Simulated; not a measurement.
This run is NH as a closed-shell singlet (multiplicity 1), an excited state: the ground state of NH is a triplet. These are B3LYP-D3(BJ)/def2-TZVP values and carry that method's errors. No frequencies were computed at this level; a stability line speaks of the orbitals, not of the geometry.

Input:
```yaml
crystal:
  periodic: [false, false, false]
  atoms:
    - { symbol: N, position_ang: [0.512069, -0.000003, -0.000002] }
    - { symbol: H, position_ang: [-0.512069, 0.000003, 0.000002] }
basis:
  gaussian: { orbitals: def2-tzvp }
hamiltonian:
  xc: b3lyp
  dispersion: d3bj
relax:
  max_steps: 150
```

Output:

```
Functional definition: B3LYP
199 factors; their error is unknown
mean field evaluation 1: about -1500.1911 eV, gradient 2.1e1 eV
mean field evaluation 2: about -1500.0039 eV, gradient 2.2e1 eV
mean field evaluation 4: about -1501.0919 eV, gradient 5.9e-2 eV
mean field evaluation 8: about -1501.0833 eV, gradient 1.8e-4 eV
mean field -1501.08331298 eV, -55.1637942812 hartree, gradient 1.0e-5 eV, S^2 0.000000; 0 other end points of the search recorded, 0 dependent functions left out
reference -1501.08343588 eV, -55.1637987977 hartree; 4, 4 occupied and 33, 33 virtual orbitals, 199 factors
relax step   1: F+E_penalty+E_count = -1501.09212878 eV  Δ(F+E_penalty+E_count) = +0.000e0 eV  max|allowed force component| = 6.162e-1 eV/Å  Δτ_max = 0.0000 Å  (24 SCF iters, accepted)
these checks for a lower state are left out or cut short: starts, cluster_reference, orbital_swaps, neighbouring_geometries, increment
199 factors; their error is unknown
mean field evaluation 16: about -1501.0875 eV, gradient 2.8e-1 eV
mean field -1501.08762291 eV, -55.1639526682 hartree, gradient 1.0e-5 eV, S^2 0.000000; 0 other end points of the search recorded, 0 dependent functions left out
reference -1501.08774585 eV, -55.1639571862 hartree; 4, 4 occupied and 33, 33 virtual orbitals, 199 factors
relax step   2: F+E_penalty+E_count = -1501.09643920 eV  Δ(F+E_penalty+E_count) = -4.310e-3 eV  max|allowed force component| = 1.847e-1 eV/Å  Δτ_max = 0.0054 Å  (28 SCF iters, accepted)
these checks for a lower state are left out or cut short: starts, cluster_reference, orbital_swaps, neighbouring_geometries, increment
199 factors; their error is unknown
mean field -1501.08806973 eV, -55.1639690886 hartree, gradient 1.0e-5 eV, S^2 0.000000; 0 other end points of the search recorded, 0 dependent functions left out
reference -1501.08819271 eV, -55.1639736080 hartree; 4, 4 occupied and 33, 33 virtual orbitals, 199 factors
relax step   3: F+E_penalty+E_count = -1501.09688629 eV  Δ(F+E_penalty+E_count) = -4.471e-4 eV  max|allowed force component| = 6.042e-3 eV/Å  Δτ_max = 0.0024 Å  (27 SCF iters, accepted)
199 factors; their error is unknown
mean field evaluation 32: about -1501.0880 eV, gradient 2.8e-1 eV
mean field -1501.08806973 eV, -55.1639690886 hartree, gradient 1.0e-5 eV, S^2 0.000000; 1 other end points of the search recorded, 0 dependent functions left out
reference -1501.08819271 eV, -55.1639736080 hartree; 4, 4 occupied and 33, 33 virtual orbitals, 199 factors
Total energy: -1501.09700927 eV, -55.1642976106 hartree
Atom 0 at     0.519840    -0.000003    -0.000002 Å, force     0.006042    -0.000000    -0.000000 eV/Å
Atom 1 at    -0.519840     0.000003     0.000002 Å, force    -0.006042     0.000000     0.000000 eV/Å
Dipole moment:    -0.339894     0.000002     0.000001 e Å
```

Cost: around 0.7 core-seconds (rough).
